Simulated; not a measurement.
fcc Ni, treated with LC-ωPBE (plane waves, PAW).

The input as run:

Input:
```yaml
crystal:
  lattice:
    - [0.0, 1.7086858042, 1.7086858042]
    - [1.7086858042, 0.0, 1.7086858042]
    - [1.7086858042, 1.7086858042, 0.0]
  atoms:
    - { symbol: Ni, position: [0.0, 0.0, 0.0], spin: 0.8 }
basis:
  ecutwfc: 460
  ecutrho_ratio: 4
  xc_grid: 2
kpoints:
  mp_grid: { grid: [16, 16, 16] }
hamiltonian:
  xc: lc_wpbe
  dispersion: none
  pseudopotentials: { kind: paw }
scf:
  occupations: { method: fermi_dirac, width: 0.05 }
  convergence: { dr2_threshold: 0.0000000001 }
output:
  forces: false
  stress: true
  eigenvalues: true
magnetization:
  spin_polarized: true
```

Q: How many irreducible k-points, plane waves at Γ does the program set up, and what pressure does the run end with?

A: 145 irreducible k-points, 229 plane waves at Γ; P = 7.14 GPa, so the cell is compressed on average and its volume would grow at this level.

From the output:

```
WARN output.stress: scf.exx.energy_threshold = 1e-6 eV is looser than the 1e-8 eV advised for a stress under a hybrid functional (1e-8 eV for each atom of the …
Crystal: 1 atoms, lattice volume = 9.977 Å³
Basis set: ecut = 460 eV, 229 PW (Γ), exchange–correlation on 36×36×36 points (8 copies of the dense FFT grid, shifted against one another)
Bands: 14, of which v1, the nominal top of the filled ones, is band 9 counted from 1 (8 counted from 0)
Symmetry: 48 space group operations
Space group: Fm-3m (ITA 225), of the structure as read, at distance tolerance 2.2e-5 Å
k-points: 145 of 4096
Initial density: superposition of atomic densities (chi_scale 0.1, normalization cell)
SCF 1 converged in 14 iterations: F = -5839.673107 eV  dr2 = 3.99e-12
Crystal: 1 atoms, lattice volume = 9.977 Å³
Initial density: handed on by an earlier stage of this run
Functional: x = pbe(κ = 0.804, μ = 0.2195149727645171) + 1 (exact − pbe) at long range (ω = 0.7558904498503081 Å⁻¹), c = pbe(β = 0.06672455060314922)
SCF 2 converged in 8 iterations: F = -5838.685445 eV  dr2 = 1.35e-11
  ...
Crystal: 1 atoms, lattice volume = 9.977 Å³
SCF 18 converged in 6 iterations: F = -5838.914167 eV  dr2 = 3.13e-12
hybrid outer 17: dexx = +1.147e-3 eV, tail = inf eV, first dr2_mag = 6.82e-5 eV (risen), magnetization grown 1.0052 times (not accepted), Δε = 3.15e-1 eV (about 2.54e0 eV left of the loop's levels)
Crystal: 1 atoms, lattice volume = 9.977 Å³
SCF 19 converged in 5 iterations: F = -5838.915616 eV  dr2 = 1.12e-11
Crystal: 1 atoms, lattice volume = 9.977 Å³
SCF 20 converged in 5 iterations: F = -5838.917229 eV  dr2 = 1.32e-11
Crystal: 1 atoms, lattice volume = 9.977 Å³
SCF 21 converged in 5 iterations: F = -5838.918218 eV  dr2 = 5.69e-12
Crystal: 1 atoms, lattice volume = 9.977 Å³
SCF 22 converged in 5 iterations: F = -5838.920589 eV  dr2 = 9.97e-12
Crystal: 1 atoms, lattice volume = 9.977 Å³
Crystal: 1 atoms, lattice volume = 9.977 Å³
SCF 24 converged in 5 iterations: F = -5838.920126 eV  dr2 = 9.42e-12
Crystal: 1 atoms, lattice volume = 9.977 Å³
SCF 25 converged in 4 iterations: F = -5838.922731 eV  dr2 = 3.52e-11
Crystal: 1 atoms, lattice volume = 9.977 Å³
Crystal: 1 atoms, lattice volume = 9.977 Å³
Crystal: 1 atoms, lattice volume = 9.977 Å³
SCF 28 converged in 2 iterations: F = -5838.922732 eV  dr2 = 5.27e-11
Magnetization: 0.7681 μB (9.3840 up, 8.6160 down)
Free energy (F): -5838.922732 eV
Internal energy: -5838.922626 eV  (E = F + TS)
E sigma→0 (E₀):  -5838.922679 eV
Fermi energy:    19.876978 eV
--- Stress (GPa, compression-positive) ---
        7.140210      -0.000000      -0.000000
       -0.000000       7.140210      -0.000000
       -0.000000      -0.000000       7.140210
  P = ⅓ Tr σ = 7.1402 GPa (71.402 kbar)
```

The cell is one volume of an energy–volume scan, off the minimum.

The PAW data were made under PBE.

Note: the run warned that the count of filled bands differs between k points.
